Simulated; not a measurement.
Molecule: sum formula Si3H5F2, net charge 0, doublet state. It need not be the lowest isomer of its formula. 
Coordinates optimised at B3LYP-D3(BJ)/def2-TZVP:
SMILES: [SiH2][Si]([SiH3])(F)F
```xyz
10

F     -0.0130     1.2883    -1.3551
Si     0.0711     0.3914    -0.0261
F      0.2872     1.4042     1.2009
Si     1.9683    -0.9611    -0.1876
Si    -1.9934    -0.6999     0.2659
H      2.2087    -1.7570     1.0432
H      1.9259    -1.8661    -1.3646
H     -3.1080     0.2734     0.3527
H     -2.2106    -1.6088    -0.8842
H     -1.9292    -1.5003     1.5113
```
Charge 0, spin multiplicity 2.


Property: enthalpy of formation at 298 K (from the atomisation energy, B3LYP-D3(BJ)/def2-TZVP harmonic zero-point and thermal terms from the program, and the atoms' enthalpies of formation in the G2/97 table, which holds older values for B and Si; no spin-orbit terms, and no core term in the frozen-core levels), in eV. Cores are frozen in the correlated levels unless marked. Open shells are spin-unrestricted. No spin-orbit coupling. Non-relativistic unless marked X2C. The coupled-cluster limit lacks core correlation, which all-electron functionals hold. CBS(X,Y): correlation extrapolated as X^-3; Hartree-Fock from the larger set.

| level | program | enthalpy of formation at 298 K (eV) |
|---|---|---|
| PBE-D3(BJ)/def2-TZVPD | unnamed code + dftd3 | -5.46 |
| r2SCAN-D4/def2-TZVPD | unnamed code + dftd4 | -5.67 |
| PBE0/6-31G* | unnamed code | -4.60 |
| PBE0/def2-TZVPD | unnamed code | -4.87 |
| HSE06-D4/def2-TZVPD | unnamed code + dftd4 | -5.10 |
| LC-wPBE-D3(BJ)/def2-TZVPD | unnamed code + dftd3 | -5.49 |
| LC-wPBE/def2-TZVPD | unnamed code | -5.23 |
| B2PLYP-D3(BJ)/def2-TZVPD | unnamed code + dftd3 | -5.13 |
| B2PLYP/def2-TZVPD | unnamed code | -4.89 |
| RI-MP2/cc-pV(Q+d)Z | unnamed code | -5.60 |
| RI-MP2/CBS(cc-pV(T+d)Z,cc-pV(Q+d)Z) | unnamed code | -6.00 |
| SCS-MP2/cc-pV(Q+d)Z | unnamed code | -5.60 |
| CCSD(T)/cc-pVTZ | unnamed code | -4.29 |
| X2C-CCSD(T)/cc-pVTZ-DK | unnamed code | -4.19 |
| CCSD(T)/CBS(cc-pV(T+d)Z,cc-pV(Q+d)Z) | unnamed code | -5.71 |
